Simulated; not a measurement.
Two isomers of C5H8: A = `C=C=C(C)C`, B = `CC#CCC`.

Program: an electronic-structure code. Geometries: PBE0-D4/def2-TZVP. ΔE: electronic, gas phase. CBS: MP2 limit from def2 TZ/QZ plus the TZ coupled-cluster correction, frozen cores. Functionals use def2-TZVPP. B3LYP here is the variant with VWN-RPA as its local correlation; programs differ in this.

A:

```xyz
13

C     0.037   -1.196   -2.080
C     0.017   -0.548   -0.952
C    -0.003    0.103    0.178
C    -0.460   -0.549    1.451
C     0.429    1.537    0.267
H     0.915   -1.751   -2.398
H    -0.823   -1.207   -2.743
H     0.338   -0.525    2.201
H    -0.754   -1.585    1.290
H    -1.312   -0.007    1.874
H     1.262    1.643    0.970
H    -0.388    2.161    0.644
H     0.742    1.924   -0.702
```

B:

```xyz
13

C     1.259   -0.999    2.218
C     0.552   -0.279    1.175
C    -0.033    0.322    0.314
C    -0.738    1.026   -0.746
C    -0.836    0.216   -2.036
H     2.195   -0.498    2.478
H     1.501   -2.016    1.899
H     0.654   -1.069    3.126
H    -1.743    1.287   -0.397
H    -0.231    1.977   -0.944
H     0.158   -0.026   -2.417
H    -1.367   -0.722   -1.865
H    -1.370    0.780   -2.804
```

(1) Which isomer does CCSD(T)/CBS put lower? Give the gap. (Best estimate.)

(2) Give E(B) − E(A) in kJ/mol with CCSD(T)/def2-SVP, ωB97M-V, B3LYP-D4, CCSD/def2-TZVPP, MP2/def2-TZVPP, PBE0-D4, B2PLYP. (Best estimate.)

(3) Does the order hold for the free energy at 298.15 K (harmonic terms from PBE0-D4)? (Estimate.)

Largest T1 diagnostic: 0.011.

## Answers

(1) The program gave: B, by 4.2 kJ/mol.

(2) The program gave: CCSD(T)/def2-SVP -3.3, ωB97M-V 0.5, B3LYP-D4 6.7, CCSD/def2-TZVPP -6.2, MP2/def2-TZVPP -15.3, PBE0-D4 4.7, B2PLYP -4.9. The order is the other way round with B3LYP-D4, PBE0-D4.

(3) Computed: Yes: G(B) − G(A) = -8.6 kJ/mol. Modes under 60 cm⁻¹, often nearly free rotors, make the harmonic entropy too high.

Leaving LDA and LC-ωPBE aside and taking each functional with its dispersion term where it has one, the values, not all of them listed here, spread over 20.7 kJ/mol, from PBE-QIDH to revPBE-D4. LDA lies +4.2 kJ/mol from PBE without D4. The D4 term adds +4.1 kJ/mol with B3LYP and +2.2 kJ/mol with PBE0; it sums over pairs of atoms, weighted by their polarisabilities, and B3LYP, whose exchange is more repulsive, gets the larger term.

Wall times of runs on species here (13 atoms): revPBE-D4/def2-TZVPP single point (2 runs), 1.4 to 2.3 s each; LC-wPBE/def2-TZVPP single point (2 runs), 2.1 to 2.7 s each; B3LYP-D4/def2-TZVPP single point (2 runs), 3.5 to 4.6 s each; B97M-V/def2-TZVPP single point (2 runs), 5.5 to 9.5 s each; PBE0-D4/def2-TZVP relaxation (2 runs), 17 to 21 s each; PBE0-D4/def2-TZVP vibrational analysis (2 runs), 2.7 to 2.8 min each. They ran on 4 threads of Arm Neoverse V1 or Intel Xeon Platinum 8488C. The hosts were shared, so the times are rough. The program was a development build.
